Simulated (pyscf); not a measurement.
Structures and frequencies: ωB97X-D3(BJ)/def2-SVP in PySCF.

Q: H₃C–CH₂–N(CH₂–CH₃)–Ti(NH₂)(NH₂)–NH₂ + H₃C–CH₂–NH–CH₂–CH₃ -> H₃C–CH₂–N(CH₂–CH₃)–Ti(NH₂)(NH₂)–N(CH₂–CH₃)–CH₂–CH₃ + NH₃
Surface: singlet. Broken: N–Ti, H–N. Formed: N–Ti, H–N. Give ΔE‡ and ΔE from ωB97M-D3(BJ)/def2-TZVP, relative to the separated reactants.

A: ΔE‡ = 9.1 kcal/mol, ΔE = -0.2 kcal/mol. Zero-point energy shifts the barrier by -0.5 kcal/mol. It is a four-centre exchange, with an imaginary mode of 1243i cm⁻¹. On the reactant side the descent ends in an adduct with a N–Ti contact (not fully relaxed), 9.0 kcal/mol under the separated species and 15.9 kcal/mol under the saddle at ωB97X-D3(BJ)/def2-TZVP. On the product side the descent ends in an adduct with a N–Ti contact, 11.9 kcal/mol under the separated species and 21.0 kcal/mol under the saddle at ωB97X-D3(BJ)/def2-TZVP. What is counted as formed (N–Ti) is already present as a longer contact in the reactant adduct; forming that adduct is a step of its own. What is counted as broken (N–Ti) persists as a longer contact in the product adduct; parting that adduct is a step of its own. At ωB97X-D3(BJ)/def2-TZVP the barrier from the zero used here is 6.9 kcal/mol. H₃C–CH₂–NH–CH₂–CH₃ lies 6.7 kcal/mol over its isomer H₃C–CH(CH₃)–CH₂–NH₂ (electronic energy, ωB97M-D3(BJ)/def2-TZVP). This is the saddle that the search found; another between the same sides may lie lower.
